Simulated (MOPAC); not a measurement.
**AlH2Cl (SMILES [H][Al]([H])[Cl]) at PM6-DH2X (COSMO water)**

What is the vertical ionisation energy of AlH2Cl at PM6-DH2X (COSMO water)? 

The results are computed with MOPAC 23.2.5.

6 further runs of the same task are left out: 3 that didn't finish, 3 set aside as unsound or not needed.

**1. The system as given**

The species is AlH2Cl (4 atoms), meant as a singlet with charge 0. As SMILES, `[H][Al]([H])[Cl]`. The shape comes from GFN2-xTB, which is rough for such elements, and wasn't checked as a minimum.

Bond lengths: Al1–Cl4 2.014 Å, Al1–H2 1.538 Å, Al1–H3 1.538 Å. Angles: H2–Al1–Cl4 121.9°, H3–Al1–Cl4 121.9°, H2–Al1–H3 116.1°.

**2. The charge distribution at PM6-DH2X (COSMO water)**

input.mop reads:

```
PM6-DH2X 1SCF EPS=78.4 BONDS LOCALIZE DENSITY THREADS=1 AUX(PRECISION=6)


Al     0.049780     0.082930    -0.002200
H      1.587020     0.109500     0.013310
H     -0.651090     1.451440    -0.019500
Cl    -0.985710    -1.643880     0.008400
```

On the command line:

```console
$ mopac input.mop
```

input.out (excerpt; [...] marks lines left out):

```text
MOPAC v23.2.5
PM6-DH2X CALCULATION RESULTS
[...]
           Empirical Formula: H2 Al Cl  =     4 atoms
      MOLECULAR POINT GROUP   :   C2v
[...]
          *                 WARNING                   *
          *                                           *
[...]
          *              END OF WARNING               *
          *                                           *
[...]
     SCF FIELD WAS ACHIEVED
[...]
          FINAL HEAT OF FORMATION =          7.05982 KCAL/MOL =      29.53830 KJ/MOL
          VAN DER WAALS AREA      =         93.46 SQUARE ANGSTROMS
          DIELECTRIC ENERGY       =         -0.16058 EV
          COSMO AREA              =         93.46 SQUARE ANGSTROMS
          COSMO VOLUME            =         79.67 CUBIC ANGSTROMS
          IONIZATION POTENTIAL    =         11.145145 EV
          HOMO LUMO ENERGIES (EV) =        -11.145  0.787
          NO. OF FILLED LEVELS    =          6
          MOLECULAR WEIGHT        =         64.4503         POINT GROUP:  C2v
[...]
                             CARTESIAN COORDINATES
   1   Al        0.049780000     0.082930000    -0.002200000
   2    H        1.587020000     0.109500000     0.013310000
   3    H       -0.651090000     1.451440000    -0.019500000
   4   Cl       -0.985710000    -1.643880000     0.008400000
           Empirical Formula: H2 Al Cl  =     4 atoms
      MOLECULAR POINT GROUP   :   C2v
[...]
              NET ATOMIC CHARGES AND DIPOLE CONTRIBUTIONS
  ATOM NO.   TYPE          CHARGE      No. of ELECS.   s-Pop       p-Pop       d-Pop
    1         Al           0.462741        2.5373     1.02367     1.48320     0.03039
    2          H          -0.076830        1.0768     1.07683
    3          H          -0.077066        1.0771     1.07707
    4         Cl          -0.308845        7.3088     1.98590     5.31912     0.00382
 DIPOLE           X         Y         Z       TOTAL
 POINT-CHG.     1.228     2.045    -0.015     2.386
 HYBRID        -0.329    -0.548    -0.002     0.639
 SUM            0.899     1.497    -0.017     1.746
[...]
 * JOB ENDED NORMALLY *
[...]
```

Run time: 0.04 s. Hardware: 1 thread of Arm Neoverse V2, shared host.

Atomic charges (e):

```csv
atom,program's own
Al1,+0.463
H2,-0.077
H3,-0.077
Cl4,-0.309
```

**3. The doublet cation at the same level**

mol.mop reads:

```
DOUBLET BONDS CHARGE=1 LOCALIZE EPS=78.4 1SCF DENSITY PM6-DH2X AUX(PRECISION=9) THREADS=1
properties of AlClH2

Al     0.049780     0.082930    -0.002200
H      1.587020     0.109500     0.013310
H     -0.651090     1.451440    -0.019500
Cl    -0.985710    -1.643880     0.008400
```

On the command line:

```console
$ mopac mol.mop
```

mol.out (excerpt; [...] marks lines left out):

```text
MOPAC v23.2.5
PM6-DH2X CALCULATION RESULTS
[...]
           Empirical Formula: H2 Al Cl  =     4 atoms
      MOLECULAR POINT GROUP   :   C2v
[...]
          *                 WARNING                   *
          *                                           *
[...]
          *              END OF WARNING               *
          *                                           *
[...]
     SCF FIELD WAS ACHIEVED
[...]
          FINAL HEAT OF FORMATION =        198.43018 KCAL/MOL =     830.23187 KJ/MOL
          VAN DER WAALS AREA      =         93.46 SQUARE ANGSTROMS
          DIELECTRIC ENERGY       =         -2.86085 EV
          COSMO AREA              =         93.46 SQUARE ANGSTROMS
          COSMO VOLUME            =         79.67 CUBIC ANGSTROMS
          IONIZATION POTENTIAL    =         12.131472 EV
          ALPHA SOMO LUMO (EV)    =        -12.283  0.393
          BETA  SOMO LUMO (EV)    =        -12.131 -5.243
          NO. OF ALPHA ELECTRONS  =          6
          NO. OF BETA  ELECTRONS  =          5
          MOLECULAR WEIGHT        =         64.4503         POINT GROUP:  C2v
[...]
                             CARTESIAN COORDINATES
   1   Al        0.049780000     0.082930000    -0.002200000
   2    H        1.587020000     0.109500000     0.013310000
   3    H       -0.651090000     1.451440000    -0.019500000
   4   Cl       -0.985710000    -1.643880000     0.008400000
           Empirical Formula: H2 Al Cl  =     4 atoms
      MOLECULAR POINT GROUP   :   C2v
[...]
              NET ATOMIC CHARGES AND DIPOLE CONTRIBUTIONS
  ATOM NO.   TYPE          CHARGE      No. of ELECS.   s-Pop       p-Pop       d-Pop
    1         Al           0.482801        2.5172     1.03184     1.45941     0.02595
    2          H          -0.000241        1.0002     1.00024
    3          H          -0.000295        1.0003     1.00029
    4         Cl           0.517735        6.4823     1.98374     4.49337     0.00516
 DIPOLE           X         Y         Z       TOTAL
 POINT-CHG.     0.097     0.162    -0.002     0.189
 HYBRID        -0.329    -0.549    -0.002     0.640
 SUM           -0.232    -0.387    -0.003     0.451
[...]
                    (S**2)  =    0.754817
[...]
 * JOB ENDED NORMALLY *
[...]
```

Wall time 0.04 s (1 thread of Arm Neoverse V2, shared host).

Atomic charges (e):

```csv
atom,program's own
Al1,+0.483
H2,-0.000
H3,-0.000
Cl4,+0.518
```

**4. Results**

Level: PM6-DH2X (COSMO water).

| quantity | value |
| --- | --- |
| singlet AlH2Cl: dipole moment | 1.75 D |
| singlet AlH2Cl: HOMO energy | -11.14 eV |
| singlet AlH2Cl: LUMO energy | 0.79 eV |
| singlet AlH2Cl: HOMO–LUMO gap | 11.93 eV |
| singlet AlH2Cl: heat of formation | 7.1 kcal/mol |
| doublet cation: HOMO energy (over α and β) | -12.13 eV |
| doublet cation: LUMO energy (over α and β) | -5.24 eV |
| doublet cation: heat of formation | 198.4 kcal/mol |
| doublet cation: ⟨S²⟩ | 0.755 |
| vertical ionisation energy (to the doublet cation) | 8.299 eV |

**Reading.** The vertical ionisation energy comes to 8.30 eV (191 kcal/mol). The continuum is in equilibrium with both charges, so this lies below a true vertical value in solution, where the slow polarisation stays frozen.
